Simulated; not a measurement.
Job for the program: U-CCSD(T)/cc-pVDZ on H2O (SMILES O), a point of a bond scan (R = 0.963 Å).

Input:
```yaml
crystal:
  periodic: [false, false, false]
  atoms:
    - {symbol: O, position_ang: [-0.00055017, 0.11688585, 0.00000000]}
    - {symbol: H, position_ang: [-0.76280643, -0.47114422, 0.00000000]}
    - {symbol: H, position_ang: [0.76720777, -0.46394262, 0.00000000]}
basis:
  gaussian:
    orbitals: cc-pVDZ
correlation: {method: ccsd_t, electrons: outside_noble_gas}
scf: {omitted_lower_state_checks: [cluster_reference]}
magnetization: {spin_polarized: true, initial_magnetization: 0}
```

It printed:

```
Functional definition: HF
[...]
these checks for a lower state are left out or cut short: cluster_reference
integrals: 0.00 GiB planned
217 factors; integrals over basis functions are off by at most 1.1e-3 eV
mean field: 0.04 GiB planned
mean field evaluation 1: about -2067.1951 eV, gradient 2.1e1 eV
mean field evaluation 2: about -2067.1953 eV, gradient 2.1e1 eV
mean field evaluation 4: about -2068.7778 eV, gradient 1.0e0 eV
mean field evaluation 8: about -2068.7850 eV, gradient 2.7e-4 eV
mean field -2068.78504821 eV, -76.0264482490 hartree, gradient 1.4e-6 eV, S^2 0.000000; 0 other end points of the search recorded, 0 dependent functions left out
1 core orbitals not correlated
reference -2068.78504821 eV, -76.0264482490 hartree; 4, 4 occupied and 19, 19 virtual orbitals, 217 factors
second order -5.49505993 eV of doubles, -0.00000000 eV of singles
coupled cluster: 0.05 GiB planned
cycle   1  -5.63524196 eV  change   -1.4e-1 eV  update   3.3e-2
cycle   2  -5.74136874 eV  change   -1.1e-1 eV  update   1.0e-2
cycle   3  -5.75606846 eV  change   -1.5e-2 eV  update   3.1e-3
cycle   4  -5.75575165 eV  change    3.2e-4 eV  update   6.4e-4
cycle   5  -5.75573886 eV  change    1.3e-5 eV  update   2.2e-4
cycle   6  -5.75573067 eV  change    8.2e-6 eV  update   7.9e-5
cycle   7  -5.75572704 eV  change    3.6e-6 eV  update   1.9e-5
cycle   8  -5.75572294 eV  change    4.1e-6 eV  update   3.0e-6
perturbative correction -0.08304265 eV, -0.0030517610 hartree
Total energy: -2074.62381380 eV, -76.2410189266 hartree
Checks for a lower state left out: cluster_reference
```

Self-consistency was reached.

Cost: about 0.5 core-seconds (a rough figure).
